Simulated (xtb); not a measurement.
C$_{2}$H$_{3}$O$_{2}$, doublet, at a GFN2-xTB geometry. Base run: GFN1-xTB in xtb 6.7.1.

Geometry (Å):
```xyz
7

C      0.0477     0.0824    -0.0512
O      0.2721     1.1585    -0.5785
O     -1.1567    -0.2017     0.4937
H     -1.7494     0.5574     0.3877
C      0.9802    -0.9890     0.0643
H      0.6902    -1.9029     0.5473
H      1.9690    -0.8694    -0.3357
```
Charge 0, spin multiplicity 2.
All else is at xtb's defaults.
Base energy -15.17622 Eh.

Each row names what was changed in the base input (with any setting that the change needs).

| change | ΔE vs base (kcal/mol) | SCF cycles | dipole (D) |
|---|---|---|---|
| base | 0.000 | 11 | 2.30 |
| charge = 0; multiplicity = 6 | 436.4 | 34 | 0.84 |
| charge = -1; multiplicity = 1 | -170.8 | 10 | - |
| charge = 1; multiplicity = 1 | 370.1 | 14 | - |
| charge = 1; multiplicity = 3 | 401.9 | 11 | - |
| charge = 0; multiplicity = 4 | 170.5 | 10 | 1.44 |
| charge = 2; multiplicity = 2 | 952.0 | 12 | - |

All states are at the same geometry, so the differences are vertical. In GFN-xTB differences between charges lack an empirical shift and aren't ionisation energies, and spin states lack spin polarisation.
